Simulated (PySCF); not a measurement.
# One shape, several levels: CH5B− (SMILES [BH2-]C)

Aim: a comparison of 6 runs (U-r2SCAN/STO-3G, UM06-2X/STO-3G, UPBE0/STO-3G, USVWN5/STO-3G, NEVPT2(3,3)/STO-3G, UCCSD(T)/STO-3G) of CH5B−. Input form: a Python script.

The calculation is run with PySCF 2.14.0.

5 further runs of the same task are left out: 5 set aside as unsound or not needed.

### 1 The system as given

CH5B−: 7 atoms, total charge -1, spin state doublet. SMILES: `[BH2-]C`. The B1–H3 distance was set to 1.867 Å, away from the relaxed value. At this shape a bond of the SMILES string is far longer than usual.

Bond lengths: B1–C2 1.642 Å, B1–H4 1.245 Å, C2–H5 1.102 Å, C2–H6 1.114 Å, C2–H7 1.102 Å. Angles: B1–C2–H5 112.7°, B1–C2–H6 114.9°, B1–C2–H7 112.6°, C2–B1–H4 113.3°, H5–C2–H6 104.9°, H5–C2–H7 105.8°, H6–C2–H7 104.9°. A long bond or contact: B1–H3 1.867 Å.

### 2 A single-point energy at U-r2SCAN/STO-3G (run 1)

run.py reads:

```python
from pyscf import gto, dft

mol = gto.M(
    atom='''
B     -0.834599    -0.489010     0.158176
C     -0.337119     1.045600    -0.149164
H      0.566410    -1.652080     0.572900
H     -1.578229    -0.952450    -0.725824
H      0.246831     1.477700     0.679636
H      0.312391     1.157900    -1.047234
H     -1.177569     1.738370    -0.317894
''',
    basis='sto-3g',
    max_memory=1860,
    charge=-1,
    spin=1,
    verbose=3,
)

mf = dft.UKS(mol, xc='r2scan')
mf.conv_tol = 1e-10
mf.grids.level = 5
mf.kernel()
if not mf.converged:
    mf = mf.newton().run(mf.mo_coeff, mf.mo_occ)

etot = mf.e_tot
print('E(%s) = %.9f' % ('R2SCAN', etot))
```

Command:

```sh
$ OMP_NUM_THREADS=1 python run.py
```

Output:

```text
WARN: HOMO -0.0538145318077499 >= LUMO -0.0538145318077496

converged SCF energy = -64.8459918501188  <S^2> = 0.75864573  2S+1 = 2.0086271
E(R2SCAN) = -64.845991850
```

Wall time 8.4 s (1 thread of Arm Neoverse V1, shared host); peak memory 0.21 GiB.

### 3 A single-point energy at UM06-2X/STO-3G (run 2)

calc.py reads:

```python
from pyscf import gto, dft

mol = gto.M(
    atom='''
B       -0.834599      -0.489010       0.158176
C       -0.337119       1.045600      -0.149164
H        0.566410      -1.652080       0.572900
H       -1.578229      -0.952450      -0.725824
H        0.246831       1.477700       0.679636
H        0.312391       1.157900      -1.047234
H       -1.177569       1.738370      -0.317894
''',
    spin=1,
    basis='sto-3g',
    verbose=4,
    max_memory=1860,
    charge=-1,
)

mf = dft.UKS(mol, xc='m06-2x')
mf.conv_tol = 1e-10
mf.grids.level = 5
mf.kernel()
if not mf.converged:
    mf = mf.newton().run(mf.mo_coeff, mf.mo_occ)

etot = mf.e_tot
print(f'total energy: {etot:.8f} hartree')
```

Command:

```sh
$ OMP_NUM_THREADS=1 python calc.py
```

Output:

```text
PySCF version 2.14.0

[... 57 lines left out ...]
WARN: HOMO -0.00428740283868295 >= LUMO -0.00428740283868367
[... 50 lines left out ...]
converged SCF energy = -64.867022427527  <S^2> = 0.76121416  2S+1 = 2.0111829
total energy: -64.86702243 hartree
```

It took 7.8 s on 1 thread of Arm Neoverse V1, shared host; peak memory 0.21 GiB.

### 4 The energy at UPBE0/STO-3G (run 3)

input.xyz reads:

```xyz
7
CH5B
B     -0.834599    -0.489010     0.158176
C     -0.337119     1.045600    -0.149164
H      0.566410    -1.652080     0.572900
H     -1.578229    -0.952450    -0.725824
H      0.246831     1.477700     0.679636
H      0.312391     1.157900    -1.047234
H     -1.177569     1.738370    -0.317894
```

run.py reads:

```python
from pyscf import gto, dft

molecule = gto.M(
    atom='input.xyz',
    verbose=3,
    max_memory=1860,
    spin=1,
    charge=-1,
    basis='sto-3g',
)

myscf = dft.UKS(molecule)
myscf.xc = 'pbe0'
myscf.conv_tol = 1e-10
myscf.grids.level = 5
myscf.kernel()
if not myscf.converged:
    myscf = myscf.newton().run(myscf.mo_coeff, myscf.mo_occ)

energy = myscf.e_tot
print('E(%s) = %.9f' % ('PBE0', energy))
```

Command:

```sh
$ OMP_NUM_THREADS=1 python run.py
```

Output:

```text
converged SCF energy = -64.7958183522072  <S^2> = 0.75618431  2S+1 = 2.0061748
E(PBE0) = -64.795818352
```

It took 4.8 s on 1 thread of Arm Neoverse V1, shared host; peak memory 0.2 GiB.

Runs 4 to 5 aren't shown in full; the table further down has their settings and results.

### 5 The energy at UCCSD(T)/STO-3G (run 6)

job.py reads:

```python
from pyscf import gto, scf, cc

mol = gto.M(
    atom='''
B     -1.577164    -0.924095     0.298909
C     -0.637063     1.975898    -0.281879
H      1.070360    -3.121979     1.082624
H     -2.982421    -1.799870    -1.371609
H      0.466443     2.792448     1.284326
H      0.590333     2.188114    -1.978985
H     -2.225283     3.285043    -0.600733
''',
    unit='bohr',
    verbose=4,
    spin=1,
    basis='sto-3g',
    charge=-1,
    max_memory=1860,
)

mf = scf.UHF(mol)
mf.conv_tol = 1e-10
mf.kernel()
if not mf.converged:
    mf = mf.newton().run(mf.mo_coeff, mf.mo_occ)

mycc = cc.CCSD(mf, frozen=2)
mycc.kernel()
e_t = mycc.ccsd_t()
e_tot = mycc.e_tot + e_t
print('E = %.10f Eh' % e_tot)
```

Command:

```sh
$ OMP_NUM_THREADS=1 python job.py
```

Output:

```text
PySCF version 2.14.0

[... 115 lines left out ...]
converged SCF energy = -64.3547736392928  <S^2> = 0.85395589  2S+1 = 2.1013861
[... 12 lines left out ...]
Init t2, MP2 energy = -0.0912783680980548
[... 17 lines left out ...]
UCCSD converged
[... 2 lines left out ...]
E = -64.4921055877 Eh
```

Run time: 0.99 s. Hardware: 1 thread of Arm Neoverse V1, shared host; peak memory 0.1 GiB.

### 6 The series

| run | level | integration grid | active selection | energy (Eh) | HOMO energy (eV) | LUMO energy (eV) | ⟨S²⟩ | wall time |
| --- | --- | --- | --- | --- | --- | --- | --- | --- |
| 1 | U-r2SCAN/STO-3G | 5 | – | -64.845992 | 7.38 | 12.12 | 0.759 | 8.4 s |
| 2 | UM06-2X/STO-3G | 5 | – | -64.867022 | 5.30 | 14.02 | 0.761 | 7.8 s |
| 3 | UPBE0/STO-3G | 5 | – | -64.795818 | 6.45 | 12.62 | 0.756 | 4.8 s |
| 4 | USVWN5/STO-3G | 5 | – | -64.162474 | 8.44 | 10.97 | 0.755 | 3 s |
| 5 | NEVPT2(3,3)/STO-3G | – | mp2 natural orbitals | -64.463250 | – | – | – | 1 s |
| 6 | UCCSD(T)/STO-3G | – | – | -64.492106 | 2.69 | 18.16 | 0.854 | 0.99 s |

### 7 What came out

```
                                                         quantity         value
                                              run 6: total energy  -64.49211 Eh
run 6: HOMO energy (Hartree–Fock orbitals) (highest over α and β)       2.69 eV
 run 6: LUMO energy (Hartree–Fock orbitals) (lowest over α and β)      18.16 eV
               run 6: correlation energy (2 core orbitals frozen)    -137.3 mEh
                                            run 6: (T) correction     -1.10 mEh
                         run 6: ⟨S²⟩ of the reference determinant         0.854
                                             run 6: T1 diagnostic         0.029
```

What this shows: Totals of different functionals can't be ranked against each other. In runs 1, 2, 3, 4, 5, 6 the HOMO lies above zero, so the outermost electron may be held by the basis alone. In runs 1, 2, 3, 4, 5, 6 the basis is minimal, so the values are rough. Spin contamination of the reference: run 6 ⟨S²⟩ = 0.85. All runs together took 26 s, the longest 8.4 s.
